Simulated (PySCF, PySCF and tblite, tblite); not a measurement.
# C6H11+: a path driven as rotation about a bond, and NMR exchange

Aim: the barrier and rate of rotation about a bond in C6H11+ (`C/C=C(\C)[CH+]C`), and what it does to NMR lines.

Programs: PySCF 2.14.0 with density-fitted response routines of our own, and tblite 0.8.0. All values are computed, except where a source is named. Atoms count from 0 throughout.

## Step 1: The molecule as given

17 atoms, charge 1, multiplicity 1; geometry from: force field or distance geometry start.

Bonds of the start (Å): C0–C1 1.48, C0–H6 1.10, C0–H7 1.10, C0–H8 1.10, C1–C2 1.35, C1–H9 1.09, C2–C3 1.51, C2–C4 1.44, C3–H10 1.10, C3–H11 1.09, C3–H12 1.08, C4–C5 1.49, C4–H13 1.09, C5–H14 1.10, C5–H15 1.09, C5–H16 1.10.

## Step 2: GFN2-xTB relaxation, start minimum

What the job is given:

```
{"job": {"xc": "GFN2-xTB", "basis": "xTB", "kind": "relax"}, "charge": 1, "multiplicity": 1}
C     -2.534700    -0.386500     0.487400
C     -1.193200    -0.821000     0.023400
C     -0.038100    -0.114400    -0.020500
C      0.080200     1.342000     0.371100
C      1.154200    -0.771500    -0.500500
C      2.471900    -0.090300    -0.620900
H     -2.587300     0.660300     0.807700
H     -2.862600    -1.002700     1.331200
H     -3.257500    -0.513800    -0.326000
H     -1.172500    -1.869300    -0.280400
H      0.804900     1.441600     1.190400
H     -0.857500     1.770100     0.735600
H      0.407400     1.943700    -0.459300
H      1.106700    -1.813200    -0.811200
H      2.425000     0.766400    -1.306300
H      3.220100    -0.789600    -0.994100
H      2.826200     0.260300     0.362400
```

Started as:

```
> OMP_NUM_THREADS=1 python ens_run.py task.json out
```

The driver reads the study from task.json and runs its stages one after another.

What it wrote:

```text
step      E/eV     max force
  0    -488.77730    2.590
  1    -488.87327    1.094
  2    -488.90052    0.491
  3    -488.92931    0.418
  4    -488.94003    0.321
  5    -488.94730    0.256
  6    -488.95157    0.185
  7    -488.95562    0.188
  8    -488.95784    0.112
  9    -488.95960    0.097
 10    -488.96111    0.099
 11    -488.96237    0.107
 12    -488.96317    0.071
 13    -488.96367    0.062
 14    -488.96403    0.051
 15    -488.96428    0.043
 16    -488.96442    0.028
 17    -488.96450    0.021
 18    -488.96455    0.020
 19    -488.96459    0.017
 20    -488.96463    0.013
 21    -488.96466    0.014
 22    -488.96469    0.013
 23    -488.96472    0.013
 24    -488.96476    0.014
 25    -488.96479    0.012
 26    -488.96481    0.010
 27    -488.96483    0.011
 28    -488.96484    0.009
 29    -488.96485    0.006
 30    -488.96485    0.003
 31    -488.96486    0.002
 32    -488.81473    1.385
 33    -488.91795    0.692
 34    -488.95329    0.453
 35    -488.95943    0.235
 36    -488.96263    0.068
 37    -488.96301    0.058
 38    -488.96366    0.046
 39    -488.96394    0.043
 40    -488.96424    0.037
 41    -488.96451    0.053
 42    -488.96482    0.053
 43    -488.96512    0.043
 44    -488.96538    0.039
 45    -488.96554    0.032
 46    -488.96565    0.026
 47    -488.96574    0.026
 48    -488.96584    0.025
 49    -488.96594    0.023
 50    -488.96600    0.019
 51    -488.96604    0.015
 52    -488.96607    0.013
 53    -488.96609    0.012
 54    -488.96611    0.010
 55    -488.96613    0.009
 56    -488.96614    0.010
 57    -488.96616    0.009
 58    -488.96617    0.006
 59    -488.96617    0.005
 60    -488.96618    0.005
 61    -488.96618    0.007
 62    -488.96619    0.008
 63    -488.96620    0.009
 64    -488.96621    0.009
 65    -488.96622    0.008
 66    -488.96623    0.008
 67    -488.96625    0.010
 68    -488.96626    0.008
 69    -488.96627    0.007
 70    -488.96627    0.005
 71    -488.96627    0.005
 72    -488.96628    0.007
 73    -488.96629    0.005
 74    -488.96629    0.006
 75    -488.96630    0.008
 76    -488.96631    0.009
 77    -488.96633    0.009
 78    -488.96634    0.012
 79    -488.96636    0.013
 80    -488.96640    0.018
 81    -488.96648    0.025
 82    -488.96661    0.034
 83    -488.96677    0.038
 84    -488.96698    0.033
 85    -488.96678    0.116
 86    -488.96730    0.038
 87    -488.96749    0.035
 88    -488.95846    0.556
 89    -488.96799    0.035
 90    -488.96819    0.032
 91    -488.95890    0.561
 92    -488.96844    0.031
 93    -488.96866    0.025
 94    -488.95730    0.621
 95    -488.96890    0.022
 96    -488.96909    0.021
 97    -488.95897    0.587
 98    -488.96931    0.017
 99    -488.96949    0.014
100    -488.96796    0.287
101    -488.96979    0.022
102    -488.96995    0.036
103    -488.97002    0.133
104    -488.97023    0.060
105    -488.97033    0.058
106    -488.97110    0.118
107    -488.97164    0.024
108    -488.97212    0.029
109    -488.97233    0.051
110    -488.97252    0.035
111    -488.97268    0.031
112    -488.97293    0.037
113    -488.97306    0.025
114    -488.97311    0.021
115    -488.97320    0.028
116    -488.97325    0.027
117    -488.97330    0.019
118    -488.97333    0.011
119    -488.97336    0.011
120    -488.97338    0.008
121    -488.97339    0.007
122    -488.97341    0.010
123    -488.97342    0.008
124    -488.97343    0.006
125    -488.97343    0.005
126    -488.97344    0.004
127    -488.97345    0.005
128    -488.97345    0.005
129    -488.97346    0.005
130    -488.97347    0.007
131    -488.97347    0.006
132    -488.97348    0.005
133    -488.97349    0.004
134    -488.97349    0.004
135    -488.97350    0.005
136    -488.97351    0.007
137    -488.97352    0.009
138    -488.97353    0.009
139    -488.97355    0.009
140    -488.97357    0.012
141    -488.97359    0.011
142    -488.97361    0.011
143    -488.97363    0.009
144    -488.97364    0.007
145    -488.97366    0.008
146    -488.97367    0.010
147    -488.97368    0.008
148    -488.97368    0.007
149    -488.97369    0.007
150    -488.97370    0.006
151    -488.97371    0.006
152    -488.97371    0.006
153    -488.97372    0.006
154    -488.97372    0.005
155    -488.97372    0.004
156    -488.97373    0.004
157    -488.97373    0.004
158    -488.97373    0.004
159    -488.97373    0.004
160    -488.97373    0.002
```

The energy fell by 0.196 eV, and the atoms moved 0.42 Å (root mean square).

## Step 3: Relaxed scan, rotation

What the job is given:

```
{"job": {"xc": "GFN2-xTB", "basis": "xTB", "coordinate": [["t", [1, 2, 4, 5], 0.25], ["t", [1, 2, 4, 13], 0.25], ["t", [3, 2, 4, 5], 0.25], ["t", [3, 2, 4, 13], 0.25]], "kind": "drive"}, "charge": 1, "multiplicity": 1}
C     -2.449374    -0.419375     0.571349
C     -1.185529    -0.783544    -0.036185
C     -0.020872    -0.026594    -0.077313
C      0.041125     1.370492     0.455005
C      1.106368    -0.650966    -0.598533
C      2.454091    -0.120625    -0.631254
H     -2.442150     0.527938     1.100415
H     -2.777128    -1.222215     1.239260
H     -3.223385    -0.403863    -0.205449
H     -1.154558    -1.769851    -0.488209
H      0.400863     1.369408     1.483348
H     -0.935112     1.843562     0.437158
H      0.714849     1.980261    -0.139952
H      0.984267    -1.647553    -1.010461
H      2.761028    -0.006621    -1.678249
H      3.152993    -0.867123    -0.242156
H      2.579632     0.823401    -0.110999
```

What it wrote:

```text
point  coordinate     E/eV
  0    -71.200     -488.93422
  1    -57.000     -488.81450
  2    -42.700     -488.61453
  3    -28.100     -488.34726
  4    -12.200     -488.06661
  5      4.600     -488.10814
  6     22.100     -488.26504
  7     36.700     -488.53911
  8     50.900     -488.73764
  9     65.200     -488.85694
 10     79.700     -488.90615
 11     94.400     -488.91256
```

The highest point is number 4, 20.0 kcal/mol above the first.

## Step 4: Nudged elastic band, leg 1

Changed since step 3:

```diff
@@ -1,2 +1,2 @@
-{"job": {"xc": "GFN2-xTB", "basis": "xTB", "coordinate": [["t", [1, 2, 4, 5], 0.25], ["t", [1, 2, 4, 13], 0.25], ["t", [3, 2, 4, 5], 0.25], ["t", [3, 2, 4, 13], 0.25]], "kind": "drive"}, "charge": 1, "multiplicity": 1}
+{"job": {"xc": "GFN2-xTB", "basis": "xTB", "kind": "neb"}, "charge": 1, "multiplicity": 1}
 C     -2.449374    -0.419375     0.571349
```

What it wrote:

```text
image   E - E0 / eV
  0       0.0000
  1       0.0881
  2       0.4930
  3       0.9583
  4       0.4772
  5       0.1072
  6       0.0535
```

The run did not converge, so its numbers are no properties of the molecule.

## Step 5: Saddle search, leg 1

What the job is given:

```
{"job": {"xc": "GFN2-xTB", "basis": "xTB", "kind": "saddle"}, "charge": 1, "multiplicity": 1}
C     -2.272009    -0.500184     0.883872
C     -1.080465    -0.863559     0.095355
C     -0.120536    -0.018996    -0.310266
C     -0.101056     1.462044     0.062709
C      1.082386    -0.287462    -1.014780
C      2.374646    -0.352427    -0.384406
H     -2.245201     0.515177     1.267593
H     -2.410708    -1.200810     1.705427
H     -3.153214    -0.594324     0.244704
H     -0.969620    -1.915741    -0.131849
H     -0.187412     1.592686     1.139812
H     -0.957896     1.911937    -0.437431
H      0.793706     1.972535    -0.286855
H      1.055520    -0.381105    -2.100131
H      3.169228     0.145444    -0.947025
H      2.642615    -1.419951    -0.451812
H      2.380017    -0.065263     0.665083
```

What it wrote:

```text
step      E/eV     max force
  0    -488.06661   0.3830
  1    -488.05517   0.2599
  2    -488.04276   0.2464
  3    -488.04703   0.1927
  4    -488.04695   0.4985
  5    -488.05285   0.1042
  6    -488.05682   0.0465
  7    -488.05855   0.1438
  8    -488.05808   0.0267
  9    -488.05928   0.0432
 10    -488.06008   0.0500
 11    -488.06057   0.0210
 12    -488.06062   0.0067
 13    -488.06063   0.0022
lowest wavenumbers (cm-1): -326.3 114.3 128.6 166.1 188.2 222.0
```

Point group C1; 1 imaginary mode, 326i cm⁻¹, carried by C4, H13, C3. Steps downhill from it reached both ends.

## Step 6: Shieldings, start: BHandHLYP/pcSseg-1

What the job is given:

```
{"job": {"kind": "nmr", "xc": "BHandHLYP", "basis": "pcSseg-1", "pop": false}, "charge": 1, "multiplicity": 1}
C     -2.449374    -0.419375     0.571349
C     -1.185529    -0.783544    -0.036185
C     -0.020872    -0.026594    -0.077313
C      0.041125     1.370492     0.455005
C      1.106368    -0.650966    -0.598533
C      2.454091    -0.120625    -0.631254
H     -2.442150     0.527938     1.100415
H     -2.777128    -1.222215     1.239260
H     -3.223385    -0.403863    -0.205449
H     -1.154558    -1.769851    -0.488209
H      0.400863     1.369408     1.483348
H     -0.935112     1.843562     0.437158
H      0.714849     1.980261    -0.139952
H      0.984267    -1.647553    -1.010461
H      2.761028    -0.006621    -1.678249
H      3.152993    -0.867123    -0.242156
H      2.579632     0.823401    -0.110999
```

What it wrote:

```text
coarse grid: 13336 points
cycle   1  E = -234.7089368525  dE =  1.059e+00  |g| = 3.406e-01  |ddm| = 3.493e+00
cycle   2  E = -234.7325377793  dE = -2.360e-02  |g| = 2.182e-01  |ddm| = 7.450e-01
cycle   3  E = -234.7443745167  dE = -1.184e-02  |g| = 4.808e-02  |ddm| = 2.387e-01
cycle   4  E = -234.7449871267  dE = -6.126e-04  |g| = 4.180e-03  |ddm| = 6.175e-02
cycle   5  E = -234.7449932177  dE = -6.091e-06  |g| = 1.835e-03  |ddm| = 7.612e-03
final grid: 126344 points
cycle   6  E = -234.7774454930  dE = -2.042e-05  |g| = 4.522e-03  |ddm| = 1.787e-02
cycle   7  E = -234.7774471932  dE = -1.700e-06  |g| = 3.719e-03  |ddm| = 6.711e-03
cycle   8  E = -234.7774506002  dE = -3.407e-06  |g| = 5.924e-04  |ddm| = 3.173e-03
cycle   9  E = -234.7774506891  dE = -8.895e-08  |g| = 1.361e-04  |ddm| = 5.932e-04
cycle  10  E = -234.7774506942  dE = -5.079e-09  |g| = 3.232e-05  |ddm| = 1.423e-04
cycle  11  E = -234.7774506945  dE = -2.493e-10  |g| = 7.346e-06  |ddm| = 3.719e-05
converged SCF energy = -234.7774506945

GIAO shielding tensors (ppm)
atom      isotropic    diamagn.    paramagn.     s11        s22        s33       span
  0 C      156.282     248.855     -92.574    123.417    169.827    175.601     52.184
  1 C      -55.495     259.120    -314.616   -188.466   -117.786    139.767    328.233
  2 C       29.021     264.785    -235.763    -59.941    -12.182    159.187    219.128
  3 C      173.682     245.933     -72.251    161.785    178.470    180.792     19.006
  4 C      -56.736     259.325    -316.061   -190.701   -119.288    139.782    330.483
  5 C      156.080     248.937     -92.856    123.616    168.961    175.663     52.047
  6 H       28.367      30.209      -1.842     23.554     29.461     32.087      8.532
  7 H       28.315      26.299       2.016     24.720     25.878     34.346      9.626
  8 H       28.372      26.153       2.220     24.898     25.682     34.536      9.638
  9 H       22.482      33.392     -10.910     16.465     22.594     28.388     11.923
 10 H       29.433      29.679      -0.245     25.709     26.607     35.983     10.275
 11 H       29.083      30.721      -1.638     23.858     28.939     34.453     10.595
 12 H       29.209      30.516      -1.307     24.122     28.840     34.665     10.543
 13 H       22.447      33.419     -10.972     16.380     22.636     28.324     11.944
 14 H       28.392      26.205       2.188     24.888     25.739     34.549      9.661
 15 H       28.299      26.286       2.013     24.664     25.930     34.303      9.639
 16 H       28.394      30.158      -1.764     23.598     29.513     32.071      8.473
```

Wall time 30 s (1 thread of Intel Xeon at 2.70GHz, shared host); peak memory 0.74 GiB.

This run: HOMO -14.20 eV, LUMO -7.33 eV.

## Step 7: Shieldings, saddle of leg 1: BHandHLYP/pcSseg-1

What the job is given:

```
{"job": {"kind": "nmr", "xc": "BHandHLYP", "basis": "pcSseg-1", "pop": false}, "charge": 1, "multiplicity": 1}
C     -2.385372    -0.488941     0.830094
C     -1.161975    -0.909329     0.113868
C     -0.135884    -0.140632    -0.215168
C      0.030602     1.371440     0.040863
C      1.073750    -0.236653    -0.938641
C      2.392630    -0.291164    -0.347543
H     -2.401821     0.572441     1.058713
H     -2.479578    -1.053735     1.756672
H     -3.258334    -0.734706     0.225406
H     -1.088758    -1.967086    -0.103936
H      0.370800     1.541157     1.060608
H     -0.954712     1.806132    -0.127335
H      0.708328     1.883580    -0.646512
H      1.022485    -0.239819    -2.027658
H      3.119461     0.359060    -0.838114
H      2.746258    -1.309133    -0.573438
H      2.402119    -0.162613     0.732120
```

What it wrote:

```text
coarse grid: 13336 points
cycle   1  E = -234.6365920327  dE =  1.134e+00  |g| = 4.220e-01  |ddm| = 3.470e+00
cycle   2  E = -234.6483434245  dE = -1.175e-02  |g| = 4.131e-01  |ddm| = 9.434e-01
cycle   3  E = -234.6912618625  dE = -4.292e-02  |g| = 6.423e-02  |ddm| = 4.447e-01
cycle   4  E = -234.6922097037  dE = -9.478e-04  |g| = 3.276e-02  |ddm| = 8.111e-02
cycle   5  E = -234.6924491049  dE = -2.394e-04  |g| = 4.150e-03  |ddm| = 2.798e-02
cycle   6  E = -234.6924547710  dE = -5.666e-06  |g| = 2.450e-03  |ddm| = 6.383e-03
final grid: 126344 points
cycle   7  E = -234.7251002770  dE = -2.011e-05  |g| = 4.518e-03  |ddm| = 1.786e-02
cycle   8  E = -234.7251011270  dE = -8.501e-07  |g| = 4.203e-03  |ddm| = 7.517e-03
cycle   9  E = -234.7251054813  dE = -4.354e-06  |g| = 5.019e-04  |ddm| = 3.758e-03
cycle  10  E = -234.7251055409  dE = -5.966e-08  |g| = 1.548e-04  |ddm| = 4.729e-04
cycle  11  E = -234.7251055468  dE = -5.843e-09  |g| = 4.632e-05  |ddm| = 1.769e-04
cycle  12  E = -234.7251055475  dE = -7.128e-10  |g| = 1.395e-05  |ddm| = 6.049e-05
converged SCF energy = -234.7251055475

GIAO shielding tensors (ppm)
atom      isotropic    diamagn.    paramagn.     s11        s22        s33       span
  0 C      169.698     247.784     -78.086    149.169    176.484    183.441     34.272
  1 C       44.190     254.748    -210.558    -67.415     26.689    173.297    240.712
  2 C       37.826     267.658    -229.832    -30.068     48.129     95.415    125.483
  3 C      175.192     250.213     -75.021    122.337    182.073    221.166     98.829
  4 C      -88.515     259.726    -348.241   -251.576   -167.955    153.986    405.562
  5 C      143.330     251.173    -107.843    102.565    160.175    167.250     64.684
  6 H       29.429      30.662      -1.233     24.854     29.937     33.496      8.641
  7 H       29.232      27.559       1.673     25.307     26.335     36.055     10.748
  8 H       29.290      27.013       2.277     25.254     26.332     36.284     11.031
  9 H       25.090      32.330      -7.240     22.075     24.488     28.708      6.633
 10 H       29.985      30.531      -0.545     25.516     26.360     38.081     12.565
 11 H       29.208      30.287      -1.079     23.553     27.762     36.309     12.756
 12 H       30.077      30.229      -0.152     25.856     29.601     34.774      8.917
 13 H       20.592      30.655     -10.063     13.773     22.375     25.627     11.854
 14 H       27.538      26.494       1.044     24.945     25.667     32.002      7.057
 15 H       28.468      26.544       1.923     24.410     26.385     34.608     10.199
 16 H       28.340      30.210      -1.870     25.038     28.357     31.625      6.587
```

It took 31 s on 1 thread of Intel Xeon at 2.70GHz, shared host; peak memory 0.82 GiB.

Key values: HOMO -13.22 eV, LUMO -7.12 eV.

## Step 8: Shieldings, end: BHandHLYP/pcSseg-1

What the job is given:

```
{"job": {"kind": "nmr", "xc": "BHandHLYP", "basis": "pcSseg-1", "pop": false}, "charge": 1, "multiplicity": 1}
C     -2.023824    -0.503532     0.993545
C     -0.673441    -0.624347     0.485035
C      0.054875     0.376643    -0.144593
C     -0.550310     1.732529    -0.352589
C      1.351186     0.143071    -0.589089
C      2.157335    -1.061419    -0.517433
H     -2.473340     0.473329     0.851187
H     -2.034179    -0.771575     2.056059
H     -2.651414    -1.276748     0.536061
H     -0.210083    -1.594012     0.621545
H     -0.818948     2.182299     0.601260
H     -1.451568     1.660190    -0.958252
H      0.141755     2.399686    -0.856525
H      1.847271     0.984232    -1.064548
H      3.091550    -0.827473     0.005422
H      2.491772    -1.321622    -1.527845
H      1.686068    -1.922333    -0.055291
```

What it wrote:

```text
coarse grid: 13336 points
cycle   1  E = -234.7034808092  dE =  1.058e+00  |g| = 3.421e-01  |ddm| = 3.515e+00
cycle   2  E = -234.7275186576  dE = -2.404e-02  |g| = 2.180e-01  |ddm| = 7.052e-01
cycle   3  E = -234.7392644579  dE = -1.175e-02  |g| = 4.684e-02  |ddm| = 2.350e-01
cycle   4  E = -234.7398470186  dE = -5.826e-04  |g| = 5.086e-03  |ddm| = 5.989e-02
cycle   5  E = -234.7398532934  dE = -6.275e-06  |g| = 3.169e-03  |ddm| = 7.852e-03
cycle   6  E = -234.7398559823  dE = -2.689e-06  |g| = 1.197e-03  |ddm| = 3.699e-03
final grid: 126344 points
cycle   7  E = -234.7727191249  dE = -2.024e-05  |g| = 3.689e-03  |ddm| = 1.934e-02
cycle   8  E = -234.7727200502  dE = -9.253e-07  |g| = 3.154e-03  |ddm| = 5.949e-03
cycle   9  E = -234.7727225356  dE = -2.485e-06  |g| = 6.048e-04  |ddm| = 2.774e-03
cycle  10  E = -234.7727226293  dE = -9.370e-08  |g| = 1.251e-04  |ddm| = 5.887e-04
cycle  11  E = -234.7727226336  dE = -4.330e-09  |g| = 2.633e-05  |ddm| = 1.577e-04
cycle  12  E = -234.7727226338  dE = -1.603e-10  |g| = 7.357e-06  |ddm| = 2.982e-05
converged SCF energy = -234.7727226338

GIAO shielding tensors (ppm)
atom      isotropic    diamagn.    paramagn.     s11        s22        s33       span
  0 C      155.578     249.185     -93.607    121.234    169.190    176.310     55.076
  1 C      -47.218     259.692    -306.910   -198.082   -106.698    163.125    361.207
  2 C       33.405     264.868    -231.462    -62.812      0.988    162.040    224.852
  3 C      165.272     245.209     -79.937    152.881    159.752    183.183     30.302
  4 C      -53.035     258.173    -311.208   -196.750   -102.468    140.112    336.862
  5 C      157.935     249.724     -91.788    121.434    172.866    179.506     58.072
  6 H       28.381      30.009      -1.627     23.605     29.412     32.127      8.522
  7 H       28.351      26.770       1.581     24.719     25.905     34.429      9.710
  8 H       28.349      26.775       1.575     24.721     25.900     34.427      9.706
  9 H       21.570      34.464     -12.894     15.121     21.160     28.430     13.309
 10 H       29.103      29.402      -0.299     24.918     27.916     34.475      9.556
 11 H       29.107      29.408      -0.301     24.919     27.922     34.480      9.561
 12 H       29.383      29.893      -0.510     25.069     27.909     35.170     10.101
 13 H       21.951      32.619     -10.668     15.111     21.342     29.401     14.290
 14 H       28.501      26.459       2.042     25.064     25.889     34.548      9.485
 15 H       28.481      26.441       2.040     25.015     25.920     34.507      9.492
 16 H       28.493      31.129      -2.636     23.910     28.842     32.726      8.816
```

It took 31 s on 1 thread of Intel Xeon at 2.70GHz, shared host; peak memory 0.8 GiB.

Key values: HOMO -14.15 eV, LUMO -7.51 eV.

(Part 1 of 2 ends here.)
